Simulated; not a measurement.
System: hcp Sc. Method: PBEsol (plane waves, PAW).

Numerical settings: plane-wave cutoff 520 eV, 24×24×12 k mesh (along the axes of the cell as run), Fermi–Dirac smearing of 0.024 eV width (chosen automatically), scalar-relativistic PAW data made under PBE.

Computed at the level's own relaxed cell.

Hill averages of the elastic tensor: K = 57.3 GPa, G = 34.1 GPa. Volume 23.649 Å³/atom, mean atomic mass 44.956 u.

Q: Work out the density, the sound velocities of a polycrystal and the elastic Debye temperature, and Pugh's ratio at this level.

A: ρ = 1.66054 × 44.956/23.649 = 3.157 g/cm³. v_l = √[(K + 4G/3)/ρ] = 5.705 km/s and v_t = √(G/ρ) = 3.287 km/s. The mean follows from 3/v_m³ = 1/v_l³ + 2/v_t³: v_m = 3.650 km/s. Θ_D = (ħ/k_B) v_m (6π²/V)^(1/3) = 76.38 K Å s/km × 3.650 × 1.3579 Å⁻¹ = 379 K, counting all atoms of the cell. K/G = 1.68, to be set beside Pugh's rough bound of 1.75 between brittle and ductile metals.
